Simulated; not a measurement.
**CPCl (singlet): the correlation ladder, cc-pVDZ**

An exercise on one series of results from a longer session: the logs are not shown, and one member is left open.

Program: an electronic-structure code, Gaussian basis. Level of theory: cc-pVDZ, core rule «outside noble gas», up to 11 orbitals frozen. These are calculated values, not measurements.

To be run: UHF; CCSD(T) on RHF; CCSD(T) on UHF; BCCD(T) on RHF; CISD; CCSDT(Q) on RHF; CCSDT(Q) on UHF; CASSCF and MRCISD+Q, 14 electrons in 11 orbitals; CASSCF and NEVPT2, 14 electrons in 11 orbitals.

14 further runs of the same task are left out: 8 that didn't finish, 6 set aside as unsound or not needed.

## The system

The geometry is a PBE0/def2-TZVP stationary point (not a proven minimum).

3 atoms, charge 0, spin multiplicity 1.

Atoms are counted from 1 here; the program's logs count them from 0.

Bond lengths: Cl1–C2 1.627 Å, C2–P3 1.541 Å. Angles: Cl1–C2–P3 180.0°.

The first run:

in.yaml

```yaml
crystal:
  periodic: [false, false, false]
  atoms:
    - {symbol: Cl, position_ang: [0.000000, 0.000000, 1.598400]}
    - {symbol: C, position_ang: [0.000000, 0.000000, -0.028700]}
    - {symbol: P, position_ang: [0.000000, 0.000000, -1.569700]}
basis:
  gaussian: {orbitals: cc-pVDZ}
magnetization: {spin_polarized: true, initial_magnetization: 0}
hamiltonian: {xc: hf}
output: {orbitals: {seedname: orbitals}}
```

Launch:

```sh
> dft run in.yaml --threads 1 --pin off --events-out ev --progress --plain --max-ram 2393MiB
```

Steps of the session up to this table: UHF; CCSD(T) on RHF; CCSD(T) on UHF; BCCD(T) on RHF; CISD; CCSDT(Q) on RHF; CCSDT(Q) on UHF; CASSCF and MRCISD+Q, 14 electrons in 11 orbitals; CASSCF and NEVPT2, 14 electrons in 11 orbitals.

One of the session's tables, all rows but one given; the rest of the session is left out.

```
          method  from RCCSDT(Q) (meV)
             RHF              +11470.2
             UHF              +11368.2
            RMP2               +1029.2
            CISD               +1899.7
           RCCSD                +570.1
        RCCSD(T)                 +67.1
         BCCD(T)                 +65.2
          RCCSDT                 +58.6
       RCCSDT(Q)                     0
  CASSCF valence                     ?
  NEVPT2 valence               +1528.1
  MRCISD valence                +803.7
MRCISD+Q valence                 +85.3
```

Q: Estimate the row for CASSCF valence from the others.

**Answer.** from RCCSDT(Q) (meV): +7777.7. In the column «from RCCSDT(Q) (meV)» it lies between CISD (+1899.7) and UHF (+11368.2).

Among the levels timed on like hardware and quicker than the yardstick, those that no quicker one beats, quickest first: BCCD(T) (0.81 s, +65.2 meV).

Not comparable, so not listed: CCSD(T) on UHF; CCSDT(Q) on UHF (they don't share determinant, frozen orbitals or solution with the rows shown, or repeat one).

To keep in mind: Warnings: restricted reference is unstable; spin contamination.

Cost: 9 timed runs behind this (inputs of 3 atoms) took 0.81 to 42 s of wall time each (median 6.5 s), on one thread of Arm Neoverse V2. For example: BCCD(T)/cc-pVDZ, 0.81 s; CCSD(T)/cc-pVDZ (2 runs), 1.7 to 7 s each; CCSDT(Q)/cc-pVDZ (2 runs), 11 to 42 s each. Each time covers all that its run computed. The hosts were shared with other jobs. The program was a development build.
